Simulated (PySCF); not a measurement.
Gas-phase reaction: 2 CHCl ⇌ t-C2H2Cl2

Energies from PySCF (xtb for GFN2), thermal terms from the rigid-rotor harmonic-oscillator model, ideal gas at 1 bar. † marks an energy on the PBE0/def2-TZVP geometry and frequencies; other levels use their own. MP2 freezes the core. 6-31G* has spherical d functions here. All species are closed-shell singlets. MP2 isn't extrapolated to the basis-set limit.

```
level              ΔH°(298 K), kJ
-----------------  --------------
BLYP/def2-TZVP†              -604
GFN2-xTB               (withheld)
HF/6-31G*                    -593
M06-2X/def2-TZVP†      (withheld)
MP2/def2-TZVPP†        (withheld)
LDA/def2-TZVP†               -730
```

**Question.** Complete the blanks.

**Answer.** 
- GFN2-xTB, ΔH°(298 K), kJ: -643
- M06-2X/def2-TZVP†, ΔH°(298 K), kJ: -652
- MP2/def2-TZVPP†, ΔH°(298 K), kJ: -685
